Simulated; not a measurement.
## Molecular dynamics, step by step

C2O3 (SMILES O=C=O.[C-]#[O+]), singlet, PBE0-D4/def2-SVP. Settings (timestep in fs, temperature in K, friction in 1/fs; T counts 15 degrees of freedom, while the starting velocities carry no drift of the centre of mass, so T starts below the set value):

```yaml
hamiltonian: {xc: pbe0, dispersion: d4}
md: {n_steps: 40, timestep: 0.75, temperature: 500, ensemble: nvt_langevin, seed: 382, friction: 0.05, initial_velocities: maxwell_boltzmann}
```

Start (the SMILES describes the start alone):

```csv
atom,x (Å),y (Å),z (Å)
O1,0.3152,-1.1488,-1.5019
C2,0.0112,-0.0332,-1.4729
O3,-0.2930,1.0826,-1.4483
C4,-0.0401,0.1323,2.7668
O5,0.0066,-0.0328,1.6562
```

```csv
step,time (fs),potential energy less the start (meV),kinetic energy (meV),T (K)
0,0.00,0.0,258.5,400
2,1.50,24.1,266.5,412
4,3.00,76.5,180.4,279
6,4.50,93.8,242.4,375
8,6.00,82.5,222.5,344
10,7.50,88.3,185.9,288
12,9.00,105.1,112.0,173
14,10.50,69.7,186.4,288
16,12.00,19.1,225.6,349
18,13.50,32.5,158.6,245
20,15.00,69.9,91.2,141
22,16.50,81.3,85.0,131
24,18.00,67.0,109.6,170
26,19.50,39.4,134.7,208
28,21.00,17.8,182.3,282
30,22.50,20.6,136.4,211
32,24.00,47.8,115.1,178
34,25.50,91.0,144.0,223
36,27.00,109.4,139.4,216
38,28.50,90.7,174.9,271
40,30.00,62.6,164.0,254
```

Step 6, positions (Å) and forces (eV/Å):

```json
{"atom": "O1", "x": "0.316", "y": "-1.177", "z": "-1.515", "Fx": "-0.617", "Fy": "2.274", "Fz": "0.096"}
{"atom": "C2", "x": "0.002", "y": "-0.040", "z": "-1.481", "Fx": "-0.195", "Fy": "0.601", "Fz": "-0.051"}
{"atom": "O3", "x": "-0.317", "y": "1.104", "z": "-1.462", "Fx": "0.812", "Fy": "-2.875", "Fz": "-0.015"}
{"atom": "C4", "x": "-0.025", "y": "0.138", "z": "2.810", "Fx": "0.075", "Fy": "-0.368", "Fz": "-2.438"}
{"atom": "O5", "x": "0.010", "y": "-0.034", "z": "1.675", "Fx": "-0.075", "Fy": "0.369", "Fz": "2.407"}
```

Step 30, positions (Å) and forces (eV/Å):

| atom | x | y | z | Fx | Fy | Fz |
| --- | --- | --- | --- | --- | --- | --- |
| O1 | 0.360 | -1.150 | -1.549 | -0.272 | 1.048 | -0.254 |
| C2 | 0.018 | -0.032 | -1.561 | 0.107 | -0.683 | 0.553 |
| O3 | -0.333 | 1.075 | -1.505 | 0.165 | -0.367 | -0.261 |
| C4 | 0.013 | 0.128 | 2.827 | 0.009 | 0.124 | 0.794 |
| O5 | 0.000 | -0.047 | 1.718 | -0.009 | -0.123 | -0.833 |

Step 38, positions (Å) and forces (eV/Å):

```csv
atom,x,y,z,Fx,Fy,Fz
O1,0.370,-1.162,-1.558,-0.906,3.246,-0.225
C2,0.022,-0.021,-1.565,0.432,-2.056,0.528
O3,-0.341,1.089,-1.511,0.475,-1.193,-0.264
C4,-0.037,0.125,2.843,0.110,-0.297,-1.812
O5,0.031,-0.059,1.717,-0.111,0.300,1.773
```

Last step (40):

```
atom    x (Å)    y (Å)    z (Å)
  O1   0.3700  -1.1575  -1.5656
  C2   0.0228  -0.0198  -1.5683
  O3  -0.3389   1.0859  -1.5147
  C4  -0.0497   0.1270   2.8359
  O5   0.0433  -0.0619   1.7217
```

Hardware: 4 CPU threads of an Arm Neoverse V1, shared host. Wall time about 20 s.
